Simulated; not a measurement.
**C2H2B: harmonic frequencies at the relaxed geometry**

Aim: harmonic frequencies at the relaxed geometry, for C2H2B, run from a script. SMILES: [BH]C#C.

Computed with an electronic-structure code, driven from Python. Level of theory: PBE0/6-31G*.

### Step 1. The system

Bond lengths: B1–C2 1.534 Å, C2–C3 1.205 Å, B1–H4 1.181 Å, C3–H5 1.058 Å. Angles: B1–C2–C3 180.0°, C2–B1–H4 120.0°, C2–C3–H5 180.0°.

The script reads c2h2b.xyz:

```xyz
5

B    -1.47090   -0.29170   -0.17650
C     0.04610   -0.20080    0.02960
C     1.23830   -0.12920    0.19160
H    -2.09860    0.68810   -0.37850
H     2.28510   -0.06640    0.33380
```

### Step 2. Script

The input, freq.py:

```python
import itertools
import logging
import sys

import dft
from ase import Atoms
from ase.data import atomic_numbers, covalent_radii
from ase.thermochemistry import IdealGasThermo
import numpy as np

logging.basicConfig(stream=sys.stdout, format="[%(levelname)s] %(message)s")
logger = logging.getLogger("c2h2b")
logger.setLevel(logging.INFO)

geometry = dft.Crystal.molecule_from_extxyz("c2h2b.xyz")

setup = geometry.calculation()
setup = setup.basis(gaussian="6-31G*")
setup = setup.functional("pbe0").spin("collinear", total=1)
symbols = [site.symbol for site in geometry.cartesian_sites]
start = np.array([site.position_ang for site in geometry.cartesian_sites], dtype=float)
report = setup.relax(force_tolerance=0.003, max_steps=100).run(threads=1, backend="cpu").report
end = np.array(report["positions_ang"])

radius = [covalent_radii[atomic_numbers[s]] for s in symbols]
span = lambda where, i, j: np.linalg.norm(where[i] - where[j])
bonded = [(i, j) for i, j in itertools.combinations(range(len(symbols)), 2) if min(span(start, i, j), span(end, i, j)) < 1.2 * (radius[i] + radius[j])]
logger.info("pair        before    after (A)")
for i, j in bonded:
    print(f"{symbols[i]}{i}-{symbols[j]}{j}".ljust(10), f"{span(start, i, j):8.4f} {span(end, i, j):8.4f}")

minimum = dft.Crystal.molecule()
for symbol, place in zip(symbols, end):
    minimum = minimum.atom(symbol, place.tolist())
vibrating = (
    minimum.calculation()
    .basis(gaussian="6-31G*")
    .functional("pbe0")
    .spin("collinear", total=1)
    .phonons(temperatures=(298.15, 498.15, 100))
)
vib = vibrating.run(threads=1, backend="cpu").report["vibrations"]
sums = vib["harmonic_sums"]
modes = [m["omega_inv_cm"] for m in sums["modes_at_gamma"] if m["rigid_motion"] == "no"]
print("frequencies (1/cm):", " ".join(f"{w:.0f}" for w in modes))
print("imaginary modes:", sum(w < 0 for w in modes), " zero-point energy:", round(sums["zero_point_energy_ev"], 4), "eV")
gas = IdealGasThermo(vib_energies=[w / 8065.544 for w in modes if w > 0], geometry="linear" if len(modes) == 3 * len(symbols) - 5 else "nonlinear",
                     atoms=Atoms(symbols, positions=end), symmetrynumber=1, spin=0.5)
logger.info(f"H(298 K) - E = {gas.get_enthalpy(298.15, verbose=False):.4f} eV")
logger.info(f"S(298 K, 1 bar) = {96485.33 * gas.get_entropy(298.15, 1e5, verbose=False):.1f} J/(mol K) with symmetry number 1")
```

### Step 3. Running it

On the command line:

```console
$ python freq.py
```

What it wrote:

```text
[INFO] pair        before    after (A)
B0-C1        1.5336   1.4540
B0-H3        1.1810   1.1852
C1-C2        1.2053   1.2283
C2-H4        1.0583   1.0685
frequencies (1/cm): 282 340 418 599 782 1044 2050 2783 3495
imaginary modes: 0  zero-point energy: 0.7311 eV
[INFO] H(298 K) - E = 0.8715 eV
[INFO] S(298 K, 1 bar) = 256.3 J/(mol K) with symmetry number 1
```

Run time: 36 s. Hardware: 1 thread of Arm Neoverse V1, shared host; peak memory 0.23 GiB.

### Step 4. The runs side by side

The 2 runs, in the order started:

| run | kind of run | energy from run 2 (eV) | <S²> | SCF cycles in all | CPU time (s) |
| --- | --- | --- | --- | --- | --- |
| 1 | relaxation | 0.0000 | 0.77 | 84 | 14 |
| 2 | phonons | 0.0000 | 0.77 | 158 | 22 |

### Step 5. The relaxation of run 1, step by step

Relaxation path:

```
step  E - E(step 1) (eV)  largest force component (eV/Å)
   1              0.0000                          3.1183
   2             -0.1081                          1.0294
   3             -0.1455                          0.6449
   4             -0.1570                          0.3381
   5             -0.1596                          0.0642
   6             -0.1597                          0.0037
   7             -0.1597                          0.0007
```

Step 1 is the start.

Before: Bond lengths: B1–C2 1.534 Å, C2–C3 1.205 Å, B1–H4 1.181 Å, C3–H5 1.058 Å. Angles: B1–C2–C3 180.0°, C2–B1–H4 120.0°, C2–C3–H5 180.0°.

After: Bond lengths: B1–C2 1.454 Å, C2–C3 1.228 Å, B1–H4 1.185 Å, C3–H5 1.068 Å. Angles: B1–C2–C3 174.3°, C2–B1–H4 138.7°, C2–C3–H5 179.0°.

### Step 6. Vibrations

Frequencies (cm⁻¹; negative: imaginary): 282, 340, 418, 599, 782, 1044, 2050, 2783, 3495.

### Step 7. Summary of results

| quantity | value |
| --- | --- |
| runs compared | 2 |
| moves of the relaxation of run 1 | 6 |
| energy gained in run 1 | 0.160 eV |
| last largest force component of run 1 | 0.0007 eV/Å |
| highest frequency | 3495 cm⁻¹ |
| imaginary modes | 0 |
| zero-point energy | 0.731 eV |

In words: Run 1: After 6 moves the largest shift is 0.228 Å, of atom 4 (H). All frequencies are real, so the geometry is a minimum. The values are harmonic; measured fundamentals also hold anharmonic shifts, mostly downward for stretches. The frequencies are harmonic and unscaled, in a modest basis. The run takes the species as open-shell (spin multiplicity 2), which needn't be its ground state. The entropy takes a symmetry number of 1; a symmetric molecule's is lower by R ln(sigma).
